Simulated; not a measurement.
Input for the program: R-CCSD(T)/aug-cc-pVTZ on CH4 (SMILES C).

Input:
```yaml
crystal:
  periodic: [false, false, false]
  atoms:
    - {symbol: C, position_ang: [0.02467954, -0.04913245, -0.08080792]}
    - {symbol: H, position_ang: [0.96421579, 0.39517783, 0.24492148]}
    - {symbol: H, position_ang: [-0.07877942, -1.04060640, 0.35789737]}
    - {symbol: H, position_ang: [-0.80434320, 0.57914786, 0.24195607]}
    - {symbol: H, position_ang: [0.01840399, -0.12948199, -1.16684915]}
basis:
  gaussian:
    orbitals: aug-cc-pVTZ
magnetization: {spin_polarized: false}
correlation: {method: ccsd_t, electrons: outside_noble_gas}
scf: {lower_state_search: off}
```

Question: Predict the final total energy.

Answer: -40.4409 hartree (reference determinant -40.2136, T1 diagnostic 0.008).

Question: How many basis functions does it have, and what does it roughly cost on one machine?

Answer: 138 functions; very roughly 8 core-seconds.
